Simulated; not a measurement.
A run for the program: R-CCSD(T)/aug-cc-pV(D+d)Z on COS (SMILES O=C=S) with ghost functions, monomers drawn apart or pushed together. Files ending in .json are basis or fitting sets from the Basis Set Exchange.

Input:
```yaml
crystal:
  periodic: [false, false, false]
  atoms:
    - {symbol: O, position_ang: [-1.31620557, 0.27905344, 4.96347507]}
    - {symbol: C, position_ang: [-0.24070785, -0.10769103, 5.13282555]}
    - {symbol: S, position_ang: [1.21284152, -0.63046812, 5.36236494]}
basis:
  gaussian:
    orbitals: aug-cc-pV_D+d_Z.json
    ghost_atoms:
      - {symbol: C, position_ang: [-0.04973676, 0.02689020, 0.19316602]}
      - {symbol: H, position_ang: [0.14767228, -1.00240506, 0.48963503]}
      - {symbol: H, position_ang: [-0.99911758, 0.35233577, 0.61571593]}
      - {symbol: H, position_ang: [0.75132934, 0.66743643, 0.55963636]}
      - {symbol: H, position_ang: [-0.09599579, 0.08912378, -0.89311585]}
magnetization: {spin_polarized: false}
correlation: {method: ccsd_t, electrons: outside_noble_gas}
scf: {lower_state_search: off}
```

The head of its log:

```
WARN dft: RAYON_NUM_THREADS=2 ignored (pool sized by the plan → 2); use --threads N
Functional definition: HF
these checks for a lower state are left out or cut short: stability, starts, cluster_reference, orbital_swaps, neighbouring_geometries, increment
integrals: 0.29 GiB planned
1228 factors; integrals over basis functions are off by at most 1.0e-3 eV
mean field: 0.34 GiB planned
mean field evaluation 1: about -13884.2644 eV, gradient 3.0e1 eV
mean field evaluation 2: about -13884.2663 eV, gradient 3.0e1 eV
mean field evaluation 4: about -13886.0723 eV, gradient 2.4e0 eV
mean field evaluation 8: about -13886.0963 eV, gradient 4.7e-4 eV
mean field -13886.09626427 eV, -510.3046253779 hartree, gradient 2.7e-6 eV, S^2 0.000000; 0 other end points of the search recorded, 0 dependent functions left out
7 core orbitals not correlated
reference -13886.09626427 eV, -510.3046253779 hartree; 8, 8 occupied and 122, 122 virtual orbitals, 1228 factors
```

### Question
Give the final energy of this run.

### Answer
-510.7917 hartree (reference determinant -510.3046, T1 diagnostic 0.019).
